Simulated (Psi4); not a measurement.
# B2NH5 (SMILES BNB) at MP2/aug-pcseg-0 (density fitting, density fitting for correlation, sweep point 1)

Aim: the vertical electron affinity of B2NH5 at MP2/aug-pcseg-0 (density fitting, density fitting for correlation, sweep point 1), from 2 runs. 

The calculation is run with Psi4 1.11.

**1. Starting point**

B2NH5: 8 atoms, total charge 0, spin state singlet. SMILES: `BNB`. Geometry: relaxed at PBE0-D4/def2-TZVP.

Bond lengths: B1–N2 1.417 Å, N2–B3 1.417 Å, B1–H4 1.194 Å, B1–H5 1.197 Å, N2–H6 1.011 Å, B3–H7 1.197 Å, B3–H8 1.194 Å. Angles: B1–N2–B3 125.8°, B1–N2–H6 117.1°, B3–N2–H6 117.1°, N2–B1–H4 118.5°, N2–B1–H5 119.5°, N2–B3–H7 119.4°, N2–B3–H8 118.5°, H4–B1–H5 122.0°, H7–B3–H8 122.0°.

**2. The energy at MP2/aug-pcseg-0 (density fitting, density fitting for correlation, sweep point 1)**

Contents of calc.in:

```
memory 1600 mb

molecule system {
  0 1
  B     -0.828200     0.654900    -0.693300
  N      0.260000     0.377700     0.170800
  B      0.695200    -0.910900     0.567700
  H     -1.449400    -0.261400    -1.140100
  H     -1.097800     1.791200    -0.954100
  H      0.771000     1.169500     0.536500
  H      1.631600    -1.014200     1.305600
  H      0.109700    -1.864100     0.150900
  units angstrom
  symmetry c1
}

set globals {
  basis aug-pcseg-0
  puream true
  scf_type df
  num_frozen_docc 3
}

E = energy('mp2')
print_variables()
```

Launch:

```bash
$ psi4 -n 1 calc.in calc.out
```

calc.out:

```text
[...]
  Running in c1 symmetry.
[...]
  Nuclear repulsion =   58.239730875990219
[...]
  Multiplicity = 1
[...]
  Nalpha       = 11
  Nbeta        = 11
[...]
    Number of basis functions: 54
[...]
   @DF-RHF iter   1:  -106.41465115568998   -9.08504e-01   8.00142e-03 ADIIS/DIIS
[...]
   @DF-RHF iter  10:  -106.50102506568022   -9.52127e-13   2.15373e-09 DIIS
[...]
    Orbital Energies [Eh]
    ---------------------
    Doubly Occupied:
       1A    -15.573479     2A     -7.617526     3A     -7.617510
       4A     -1.175915     5A     -0.744176     6A     -0.726083
       7A     -0.602368     8A     -0.552650     9A     -0.480481
      10A     -0.474530    11A     -0.472057
[...]
  @DF-RHF Final Energy:  -106.50102506568022
   => Energetics <=
    Nuclear Repulsion Energy =             58.2397308759902188
    One-Electron Energy =                -257.4079628523722931
    Two-Electron Energy =                  92.6672069107018359
    Total Energy =                       -106.5010250656802242
[...]
 Multipole Moments:
 ------------------------------------------------------------------------------------
     Multipole            Electronic (a.u.)      Nuclear  (a.u.)        Total (a.u.)
 ------------------------------------------------------------------------------------
 L = 1.  Multiply by 2.5417464519 to convert [e a0] to [Debye]
 Dipole X            :          0.2591268           -0.0514687            0.2076581
 Dipole Y            :          0.4018235           -0.0796636            0.3221598
 Dipole Z            :          0.1856154           -0.0369311            0.1486843
 Magnitude           :                                                    0.4111154
[...]
```

It took 3.9 s on 1 thread of Intel Xeon Platinum 8375C at 2.90GHz (Ice Lake), shared host; peak memory 0.19 GiB.

**3. The doublet anion at the same level**

Contents of calc.inp:

```
memory 1600 MB

molecule mol {
  -1 2
  B     -0.828200     0.654900    -0.693300
  N      0.260000     0.377700     0.170800
  B      0.695200    -0.910900     0.567700
  H     -1.449400    -0.261400    -1.140100
  H     -1.097800     1.791200    -0.954100
  H      0.771000     1.169500     0.536500
  H      1.631600    -1.014200     1.305600
  H      0.109700    -1.864100     0.150900
  units angstrom
  symmetry c1
}

set reference uhf
set puream true
set scf_type df
set num_frozen_docc 3
set maxiter 100

e, wfn = energy('mp2/aug-pcseg-0', return_wfn=True)
```

Launch:

```bash
$ psi4 -n 1 calc.inp calc.out
```

calc.out:

```text
[...]
  Running in c1 symmetry.
[...]
  Nuclear repulsion =   58.239730875990219
[...]
  Multiplicity = 2
[...]
  Nalpha       = 12
  Nbeta        = 11
[...]
    Number of basis functions: 54
[...]
   @DF-UHF iter   1:  -106.27636161258523   -7.70214e-01   9.75994e-03 DIIS/ADIIS
[...]
   @DF-UHF iter  17:  -106.44790691362411   -8.73399e-11   9.76983e-09 DIIS
[...]
   @S^2 Observed:                7.938495326E-01
[...]
    Orbital Energies [Eh]
    ---------------------
    Alpha Occupied:
       1A    -15.384161     2A     -7.397052     3A     -7.396982
       4A     -0.970179     5A     -0.552350     6A     -0.532553
       7A     -0.405030     8A     -0.351668     9A     -0.280100
      10A     -0.268779    11A     -0.265997    12A      0.037044
    Alpha Virtual:
      13A      0.170035    14A      0.173343    15A      0.188063
      16A      0.194112    17A      0.208006    18A      0.217759
      19A      0.227158    20A      0.248055    21A      0.252197
      22A      0.261679    23A      0.264136    24A      0.264842
      25A      0.310068    26A      0.357938    27A      0.385972
[...]
  @DF-UHF Final Energy:  -106.44790691362411
   => Energetics <=
    Nuclear Repulsion Energy =             58.2397308759902188
    One-Electron Energy =                -261.7952425001543588
    Two-Electron Energy =                  97.1076047105400164
    Total Energy =                       -106.4479069136241094
  UHF NO Occupations:
  HONO-2 :   10  A 1.9989420
  HONO-1 :   11  A 1.9806562
  HONO-0 :   12  A 1.0000000
  LUNO+0 :   13  A 0.0193438
  LUNO+1 :   14  A 0.0010580
[...]
 Multipole Moments:
 ------------------------------------------------------------------------------------
     Multipole            Electronic (a.u.)      Nuclear  (a.u.)        Total (a.u.)
 ------------------------------------------------------------------------------------
 L = 1.  Multiply by 2.5417464519 to convert [e a0] to [Debye]
 Dipole X            :          0.5139263           -0.0514687            0.4624576
 Dipole Y            :          0.7912806           -0.0796636            0.7116170
 Dipole Z            :          0.3679394           -0.0369311            0.3310083
 Magnitude           :                                                    0.9109513
[...]
```

Run time: 3.9 s. Hardware: 1 thread of Intel Xeon Platinum 8375C at 2.90GHz (Ice Lake), shared host; peak memory 0.19 GiB.

**4. Results**

Level: MP2/aug-pcseg-0 (density fitting, density fitting for correlation, sweep point 1), 3 core orbitals frozen.

| quantity | value |
| --- | --- |
| singlet B2NH5: total energy | -106.71615 Eh |
| singlet B2NH5: HOMO energy (Hartree–Fock orbitals) | -12.85 eV |
| singlet B2NH5: LUMO energy (Hartree–Fock orbitals) | 1.37 eV |
| singlet B2NH5: HOMO–LUMO gap (Hartree–Fock orbitals) | 14.22 eV |
| singlet B2NH5: correlation energy (3 core orbitals frozen) | -215.1 mEh |
| doublet anion: total energy | -106.68069 Eh |
| doublet anion: HOMO energy (Hartree–Fock orbitals) (highest over α and β) | 1.01 eV |
| doublet anion: LUMO energy (Hartree–Fock orbitals) (lowest over α and β) | 4.63 eV |
| doublet anion: correlation energy (3 core orbitals frozen) | -232.8 mEh |
| doublet anion: ⟨S²⟩ of the reference determinant | 0.794 |
| vertical electron affinity (to the doublet anion) | -0.965 eV |

**Reading.** The anion lies 0.96 eV (22.3 kcal/mol) above the neutral: the electron isn't bound at this level, and such a value depends on the basis. The HOMO (doublet anion) lies at positive energy, 1.01 eV: the electron is unbound at this level or held by a compact basis; values depend on the basis.
